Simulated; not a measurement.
# C4H4N+: energies up the ladder

Wanted for C4H4N+: energies up the ladder. Charge +1.

Program: an electronic-structure code. Level of theory: the levels named in each step. These are calculated values, not measurements.

## Step 1: The system as given

Bond lengths: C1–C2 1.432 Å, C2–N3 1.331 Å, N3–C4 1.332 Å, C1–C5 1.368 Å, C4–C5 1.432 Å, C1–H6 1.072 Å, C2–H7 1.074 Å, C4–H8 1.074 Å, C5–H9 1.072 Å. Angles: C1–C2–N3 110.9°, C1–C2–H7 127.8°, N3–C2–H7 121.3°, C2–C1–C5 105.6°, C2–C1–H6 125.6°, C5–C1–H6 128.8°, C2–N3–C4 107.0°, N3–C4–C5 110.9°, N3–C4–H8 121.4°, C5–C4–H8 127.8°, C1–C5–C4 105.6°, C1–C5–H9 128.8°, C4–C5–H9 125.6°.

Coordinates:

```xyz
9

C     0.2378    1.1464    0.2782
C     1.1269    0.0994   -0.1253
N     0.4606   -1.0317   -0.3419
C    -0.8241   -0.7788   -0.0994
C    -1.0095    0.5850    0.2946
H     0.5246    2.1527    0.5120
H     2.1919    0.1540   -0.2546
H    -1.5736   -1.5410   -0.2044
H    -1.9477    1.0400    0.5444
```

## Step 2: A rough first relaxation, PBE-D4/def2-SVP

Input file input.yaml:

```yaml
crystal:
  periodic: [false, false, false]
  atoms:
    - { symbol: C, position_ang: [0.23779, 1.14639, 0.27825] }
    - { symbol: C, position_ang: [1.12689, 0.09941, -0.12534] }
    - { symbol: "N", position_ang: [0.46056, -1.03172, -0.34186] }
    - { symbol: C, position_ang: [-0.8241, -0.77876, -0.09944] }
    - { symbol: C, position_ang: [-1.00952, 0.58502, 0.29464] }
    - { symbol: H, position_ang: [0.52463, 2.15271, 0.51198] }
    - { symbol: H, position_ang: [2.19185, 0.15397, -0.25458] }
    - { symbol: H, position_ang: [-1.57362, -1.54099, -0.20436] }
    - { symbol: H, position_ang: [-1.94769, 1.04001, 0.54443] }
total_charge: 1
basis:
  gaussian: { orbitals: def2-SVP }
hamiltonian:
  xc: pbe
  dispersion: d4
relax:
  f_tol: 0.03
  max_steps: 200
```

On the command line:

```sh
$ dft run input.yaml --threads 4 --pin off --max-ram 10240MiB --backend cpu --events-out ev --progress --plain --runs-dir out
```

The log of the run:

```text
Warning: RAYON_NUM_THREADS=4 ignored (pool sized by the plan → 4); use --threads N
The last accepted step is kept in <dir> (removed where the run ends without a failure and the disk answers)
Engine: dft, aarch64-unknown-linux-gnu
Functional definition: PBE
  parameter kappa = 0.804
  parameter beta = 0.06672455060314922
  exchange = pbe_x(kappa = kappa, mu = beta*pi^2/3)
  correlation = pbe_c(beta = beta)
1036 factors; their error is unknown
mean field evaluation 1: about -5668.8366 eV, gradient 6.7e1 eV
mean field evaluation 2: about -5629.4714 eV, gradient 1.2e2 eV
mean field evaluation 4: about -5679.2596 eV, gradient 2.0e1 eV
mean field evaluation 8: about -5665.4439 eV, gradient 6.3e1 eV
mean field evaluation 16: about -5680.0846 eV, gradient 3.9e-1 eV
mean field evaluation 32: about -5680.0847 eV, gradient 7.9e-3 eV
mean field -5680.08496279 eV, -208.7392722826 hartree, gradient 3.9e-5 eV, S^2 0.000000; 6 other end points of the search recorded, 0 dependent functions left out
the calculation of the forces begins
reference -5680.08499178 eV, -208.7392733481 hartree; 17, 17 occupied and 73, 73 virtual orbitals, 1036 factors
relax step   1: F+E_penalty+E_count = -5680.24362932 eV  Δ(F+E_penalty+E_count) = +0.000e0 eV  max|allowed force component| = 2.946e0 eV/Å  Δτ_max = 0.0000 Å  (206 SCF iters, accepted)
these checks for a lower state are left out or cut short: starts, cluster_reference, orbital_swaps, neighbouring_geometries, increment
1036 factors; their error is unknown
mean field evaluation 64: about -5680.5271 eV, gradient 1.8e-5 eV
mean field -5680.52713389 eV, -208.7555217710 hartree, gradient 1.8e-5 eV, S^2 0.000000; 1 other end points of the search recorded, 0 dependent functions left out
the calculation of the forces begins
reference -5680.52716248 eV, -208.7555228214 hartree; 17, 17 occupied and 73, 73 virtual orbitals, 1036 factors
relax step   2: F+E_penalty+E_count = -5680.68479687 eV  Δ(F+E_penalty+E_count) = -4.412e-1 eV  max|allowed force component| = 1.065e0 eV/Å  Δτ_max = 0.1081 Å  (50 SCF iters, accepted)
these checks for a lower state are left out or cut short: starts, cluster_reference, orbital_swaps, neighbouring_geometries, increment
1036 factors; their error is unknown
mean field -5680.56722267 eV, -208.7569950065 hartree, gradient 1.1e-5 eV, S^2 0.000000; 0 other end points of the search recorded, 0 dependent functions left out
the calculation of the forces begins
reference -5680.56725085 eV, -208.7569960420 hartree; 17, 17 occupied and 73, 73 virtual orbitals, 1036 factors
relax step   3: F+E_penalty+E_count = -5680.72452035 eV  Δ(F+E_penalty+E_count) = -3.972e-2 eV  max|allowed force component| = 7.130e-1 eV/Å  Δτ_max = 0.1668 Å  (31 SCF iters, accepted)
these checks for a lower state are left out or cut short: starts, cluster_reference, orbital_swaps, neighbouring_geometries, increment
1036 factors; their error is unknown
mean field -5680.58337808 eV, -208.7575887069 hartree, gradient 2.6e-5 eV, S^2 0.000000; 0 other end points of the search recorded, 0 dependent functions left out
the calculation of the forces begins
reference -5680.58340646 eV, -208.7575897498 hartree; 17, 17 occupied and 73, 73 virtual orbitals, 1036 factors
relax step   4: F+E_penalty+E_count = -5680.74081402 eV  Δ(F+E_penalty+E_count) = -1.629e-2 eV  max|allowed force component| = 4.792e-1 eV/Å  Δτ_max = 0.0414 Å  (31 SCF iters, accepted)
these checks for a lower state are left out or cut short: starts, cluster_reference, orbital_swaps, neighbouring_geometries, increment
1036 factors; their error is unknown
mean field -5680.58959543 eV, -208.7578171900 hartree, gradient 9.9e-6 eV, S^2 0.000000; 0 other end points of the search recorded, 0 dependent functions left out
the calculation of the forces begins
reference -5680.58962383 eV, -208.7578182339 hartree; 17, 17 occupied and 73, 73 virtual orbitals, 1036 factors
relax step   5: F+E_penalty+E_count = -5680.74711508 eV  Δ(F+E_penalty+E_count) = -6.301e-3 eV  max|allowed force component| = 2.112e-1 eV/Å  Δτ_max = 0.0097 Å  (35 SCF iters, accepted)
these checks for a lower state are left out or cut short: starts, cluster_reference, orbital_swaps, neighbouring_geometries, increment
1036 factors; their error is unknown
mean field evaluation 96: about -5680.5907 eV, gradient 8.6e-6 eV
mean field -5680.59073246 eV, -208.7578589752 hartree, gradient 8.6e-6 eV, S^2 0.000000; 0 other end points of the search recorded, 0 dependent functions left out
the calculation of the forces begins
reference -5680.59076085 eV, -208.7578600186 hartree; 17, 17 occupied and 73, 73 virtual orbitals, 1036 factors
relax step   6: F+E_penalty+E_count = -5680.74828085 eV  Δ(F+E_penalty+E_count) = -1.166e-3 eV  max|allowed force component| = 9.878e-2 eV/Å  Δτ_max = 0.0083 Å  (35 SCF iters, accepted)
these checks for a lower state are left out or cut short: starts, cluster_reference, orbital_swaps, neighbouring_geometries, increment
1036 factors; their error is unknown
mean field -5680.59118844 eV, -208.7578757323 hartree, gradient 1.1e-5 eV, S^2 0.000000; 0 other end points of the search recorded, 0 dependent functions left out
the calculation of the forces begins
reference -5680.59121683 eV, -208.7578767754 hartree; 17, 17 occupied and 73, 73 virtual orbitals, 1036 factors
relax step   7: F+E_penalty+E_count = -5680.74877432 eV  Δ(F+E_penalty+E_count) = -4.935e-4 eV  max|allowed force component| = 5.553e-2 eV/Å  Δτ_max = 0.0081 Å  (35 SCF iters, accepted)
these checks for a lower state are left out or cut short: starts, cluster_reference, orbital_swaps, neighbouring_geometries, increment
1036 factors; their error is unknown
mean field -5680.59149522 eV, -208.7578870061 hartree, gradient 9.3e-6 eV, S^2 0.000000; 0 other end points of the search recorded, 0 dependent functions left out
the calculation of the forces begins
reference -5680.59152360 eV, -208.7578880490 hartree; 17, 17 occupied and 73, 73 virtual orbitals, 1036 factors
relax step   8: F+E_penalty+E_count = -5680.74910078 eV  Δ(F+E_penalty+E_count) = -3.265e-4 eV  max|allowed force component| = 8.032e-2 eV/Å  Δτ_max = 0.0065 Å  (34 SCF iters, accepted)
these checks for a lower state are left out or cut short: starts, cluster_reference, orbital_swaps, neighbouring_geometries, increment
1036 factors; their error is unknown
mean field -5680.59186456 eV, -208.7579005790 hartree, gradient 8.5e-6 eV, S^2 0.000000; 0 other end points of the search recorded, 0 dependent functions left out
the calculation of the forces begins
reference -5680.59189293 eV, -208.7579016218 hartree; 17, 17 occupied and 73, 73 virtual orbitals, 1036 factors
relax step   9: F+E_penalty+E_count = -5680.74947705 eV  Δ(F+E_penalty+E_count) = -3.763e-4 eV  max|allowed force component| = 1.036e-1 eV/Å  Δτ_max = 0.0044 Å  (35 SCF iters, accepted)
these checks for a lower state are left out or cut short: starts, cluster_reference, orbital_swaps, neighbouring_geometries, increment
1036 factors; their error is unknown
mean field -5680.59249669 eV, -208.7579238095 hartree, gradient 9.7e-6 eV, S^2 0.000000; 0 other end points of the search recorded, 0 dependent functions left out
the calculation of the forces begins
reference -5680.59252507 eV, -208.7579248523 hartree; 17, 17 occupied and 73, 73 virtual orbitals, 1036 factors
relax step  10: F+E_penalty+E_count = -5680.75011518 eV  Δ(F+E_penalty+E_count) = -6.381e-4 eV  max|allowed force component| = 1.341e-1 eV/Å  Δτ_max = 0.0049 Å  (34 SCF iters, accepted)
these checks for a lower state are left out or cut short: starts, cluster_reference, orbital_swaps, neighbouring_geometries, increment
1036 factors; their error is unknown
mean field evaluation 128: about -5680.5955 eV, gradient 4.2e-1 eV
mean field -5680.59585331 eV, -208.7580471629 hartree, gradient 1.8e-5 eV, S^2 0.000000; 0 other end points of the search recorded, 0 dependent functions left out
the calculation of the forces begins
reference -5680.59588171 eV, -208.7580482066 hartree; 17, 17 occupied and 73, 73 virtual orbitals, 1036 factors
relax step  11: F+E_penalty+E_count = -5680.75345627 eV  Δ(F+E_penalty+E_count) = -3.341e-3 eV  max|allowed force component| = 1.982e-1 eV/Å  Δτ_max = 0.0138 Å  (34 SCF iters, accepted)
these checks for a lower state are left out or cut short: starts, cluster_reference, orbital_swaps, neighbouring_geometries, increment
1036 factors; their error is unknown
mean field -5680.59950918 eV, -208.7581815138 hartree, gradient 1.9e-5 eV, S^2 0.000000; 0 other end points of the search recorded, 0 dependent functions left out
the calculation of the forces begins
reference -5680.59953759 eV, -208.7581825578 hartree; 17, 17 occupied and 73, 73 virtual orbitals, 1036 factors
relax step  12: F+E_penalty+E_count = -5680.75712362 eV  Δ(F+E_penalty+E_count) = -3.667e-3 eV  max|allowed force component| = 2.909e-1 eV/Å  Δτ_max = 0.0149 Å  (35 SCF iters, accepted)
these checks for a lower state are left out or cut short: starts, cluster_reference, orbital_swaps, neighbouring_geometries, increment
1036 factors; their error is unknown
mean field -5680.55147574 eV, -208.7564163174 hartree, gradient 2.4e-5 eV, S^2 0.000000; 0 other end points of the search recorded, 0 dependent functions left out
the calculation of the forces begins
reference -5680.55150400 eV, -208.7564173558 hartree; 17, 17 occupied and 73, 73 virtual orbitals, 1036 factors
relax step  13: F+E_penalty+E_count = -5680.70872333 eV  Δ(F+E_penalty+E_count) = +4.840e-2 eV  max|allowed force component| = 1.302e0 eV/Å  Δτ_max = 0.1958 Å  (37 SCF iters, rejected (line search))
these checks for a lower state are left out or cut short: starts, cluster_reference, orbital_swaps, neighbouring_geometries, increment
1036 factors; their error is unknown
mean field -5680.61813743 eV, -208.7588660892 hartree, gradient 1.1e-5 eV, S^2 0.000000; 0 other end points of the search recorded, 0 dependent functions left out
the calculation of the forces begins
reference -5680.61816587 eV, -208.7588671344 hartree; 17, 17 occupied and 73, 73 virtual orbitals, 1036 factors
relax step  14: F+E_penalty+E_count = -5680.77560665 eV  Δ(F+E_penalty+E_count) = -1.848e-2 eV  max|allowed force component| = 4.580e-1 eV/Å  Δτ_max = 0.0613 Å  (40 SCF iters, accepted)
these checks for a lower state are left out or cut short: starts, cluster_reference, orbital_swaps, neighbouring_geometries, increment
1036 factors; their error is unknown
mean field evaluation 160: about -5680.6074 eV, gradient 3.2e-4 eV
mean field -5680.60742748 eV, -208.7584725059 hartree, gradient 1.2e-5 eV, S^2 0.000000; 0 other end points of the search recorded, 0 dependent functions left out
the calculation of the forces begins
reference -5680.60745590 eV, -208.7584735503 hartree; 17, 17 occupied and 73, 73 virtual orbitals, 1036 factors
relax step  15: F+E_penalty+E_count = -5680.76459106 eV  Δ(F+E_penalty+E_count) = +1.102e-2 eV  max|allowed force component| = 6.176e-1 eV/Å  Δτ_max = 0.0954 Å  (39 SCF iters, rejected (line search))
these checks for a lower state are left out or cut short: starts, cluster_reference, orbital_swaps, neighbouring_geometries, increment
1036 factors; their error is unknown
mean field -5680.62716341 eV, -208.7591977878 hartree, gradient 2.6e-5 eV, S^2 0.000000; 0 other end points of the search recorded, 0 dependent functions left out
the calculation of the forces begins
reference -5680.62719183 eV, -208.7591988324 hartree; 17, 17 occupied and 73, 73 virtual orbitals, 1036 factors
relax step  16: F+E_penalty+E_count = -5680.78460135 eV  Δ(F+E_penalty+E_count) = -8.995e-3 eV  max|allowed force component| = 1.564e-1 eV/Å  Δτ_max = 0.0461 Å  (34 SCF iters, accepted)
these checks for a lower state are left out or cut short: starts, cluster_reference, orbital_swaps, neighbouring_geometries, increment
1036 factors; their error is unknown
mean field -5680.62830590 eV, -208.7592397737 hartree, gradient 1.2e-5 eV, S^2 0.000000; 0 other end points of the search recorded, 0 dependent functions left out
the calculation of the forces begins
reference -5680.62833432 eV, -208.7592408181 hartree; 17, 17 occupied and 73, 73 virtual orbitals, 1036 factors
relax step  17: F+E_penalty+E_count = -5680.78568211 eV  Δ(F+E_penalty+E_count) = -1.081e-3 eV  max|allowed force component| = 2.172e-1 eV/Å  Δτ_max = 0.0234 Å  (35 SCF iters, accepted)
these checks for a lower state are left out or cut short: starts, cluster_reference, orbital_swaps, neighbouring_geometries, increment
1036 factors; their error is unknown
mean field -5680.62929721 eV, -208.7592762036 hartree, gradient 2.3e-5 eV, S^2 0.000000; 0 other end points of the search recorded, 0 dependent functions left out
the calculation of the forces begins
reference -5680.62932561 eV, -208.7592772473 hartree; 17, 17 occupied and 73, 73 virtual orbitals, 1036 factors
relax step  18: F+E_penalty+E_count = -5680.78670745 eV  Δ(F+E_penalty+E_count) = -1.025e-3 eV  max|allowed force component| = 4.537e-2 eV/Å  Δτ_max = 0.0050 Å  (34 SCF iters, accepted)
these checks for a lower state are left out or cut short: starts, cluster_reference, orbital_swaps, neighbouring_geometries, increment
1036 factors; their error is unknown
mean field -5680.62947277 eV, -208.7592826553 hartree, gradient 2.5e-5 eV, S^2 0.000000; 0 other end points of the search recorded, 0 dependent functions left out
the calculation of the forces begins
reference -5680.62950117 eV, -208.7592836991 hartree; 17, 17 occupied and 73, 73 virtual orbitals, 1036 factors
relax step  19: F+E_penalty+E_count = -5680.78687799 eV  Δ(F+E_penalty+E_count) = -1.705e-4 eV  max|allowed force component| = 2.180e-2 eV/Å  Δτ_max = 0.0033 Å  (34 SCF iters, accepted)
1036 factors; their error is unknown
mean field evaluation 192: about -5680.7074 eV, gradient 4.2e-1 eV
mean field evaluation 224: about -5680.1947 eV, gradient 7.0e0 eV
mean field -5680.62947277 eV, -208.7592826553 hartree, gradient 2.5e-5 eV, S^2 0.000000; 3 other end points of the search recorded, 0 dependent functions left out
the calculation of the forces begins
reference -5680.62950117 eV, -208.7592836991 hartree; 17, 17 occupied and 73, 73 virtual orbitals, 1036 factors
Total energy: -5680.78690639 eV, -208.7650682343 hartree
Atom 0 at     0.201278     1.132342     0.368841 Å, force     0.001694    -0.003360     0.007259 eV/Å
Atom 1 at     1.163234     0.020128    -0.153359 Å, force     0.000010    -0.018290    -0.021802 eV/Å
Atom 2 at     0.479562    -1.024929    -0.507182 Å, force     0.010505     0.008057     0.004265 eV/Å
Atom 3 at    -0.811959    -0.750986    -0.138431 Å, force    -0.002389     0.000406     0.002070 eV/Å
Atom 4 at    -1.059939     0.656882     0.127998 Å, force    -0.007539     0.017104    -0.002151 eV/Å
Atom 5 at     0.497795     2.115560     0.768152 Å, force     0.000523    -0.000081     0.000027 eV/Å
Atom 6 at     2.245202     0.136121    -0.348639 Å, force    -0.007468     0.002413     0.009169 eV/Å
Atom 7 at    -1.503488    -1.580548     0.114782 Å, force     0.005338    -0.004978     0.001993 eV/Å
Atom 8 at    -2.024897     1.121472     0.371558 Å, force    -0.000673    -0.001272    -0.000830 eV/Å
Dipole moment:    -0.140250     0.279895     0.213793 e Å
```

Run time: 14 s. Hardware: 4 threads of Arm Neoverse V2, shared host; peak memory 0.17 GiB.

Relaxation path:

| step | E - E(step 1) (eV) | largest force component (eV/Å) |
| --- | --- | --- |
| 1 | 0.0000 | 2.9456 |
| 2 | -0.4412 | 1.0646 |
| 3 | -0.4809 | 0.7130 |
| 4 | -0.4972 | 0.4792 |
| 5 | -0.5035 | 0.2112 |
| 6 | -0.5047 | 0.0988 |
| 7 | -0.5051 | 0.0555 |
| 8 | -0.5055 | 0.0803 |
| 9 | -0.5058 | 0.1036 |
| 10 | -0.5065 | 0.1341 |
| 11 | -0.5098 | 0.1982 |
| 12 | -0.5135 | 0.2909 |
| 13 | -0.4651 | 1.3016 |
| 14 | -0.5320 | 0.4580 |
| 15 | -0.5210 | 0.6176 |
| 16 | -0.5410 | 0.1564 |
| 17 | -0.5421 | 0.2172 |
| 18 | -0.5431 | 0.0454 |
| 19 | -0.5432 | 0.0218 |

Step 1 is the start. Steps 13, 15 were tried and not accepted.

Before: Bond lengths: C1–C2 1.432 Å, C2–N3 1.331 Å, N3–C4 1.332 Å, C1–C5 1.368 Å, C4–C5 1.432 Å, C1–H6 1.072 Å, C2–H7 1.074 Å, C4–H8 1.074 Å, C5–H9 1.072 Å. Angles: C1–C2–N3 110.9°, C1–C2–H7 127.8°, N3–C2–H7 121.3°, C2–C1–C5 105.6°, C2–C1–H6 125.6°, C5–C1–H6 128.8°, C2–N3–C4 107.0°, N3–C4–C5 110.9°, N3–C4–H8 121.4°, C5–C4–H8 127.8°, C1–C5–C4 105.6°, C1–C5–H9 128.8°, C4–C5–H9 125.6°.

After: Bond lengths: C1–C2 1.560 Å, C2–N3 1.298 Å, N3–C4 1.371 Å, C1–C5 1.369 Å, C4–C5 1.454 Å, C1–H6 1.102 Å, C2–H7 1.106 Å, C4–H8 1.109 Å, C5–H9 1.098 Å. Angles: C1–C2–N3 109.9°, C1–C2–H7 126.0°, N3–C2–H7 123.5°, C2–C1–C5 105.2°, C2–C1–H6 126.3°, C5–C1–H6 128.4°, C2–N3–C4 105.2°, N3–C4–C5 113.8°, N3–C4–H8 120.0°, C5–C4–H8 125.2°, C1–C5–C4 102.2°, C1–C5–H9 128.6°, C4–C5–H9 126.9°.

(Continued in part 2 of 3.)
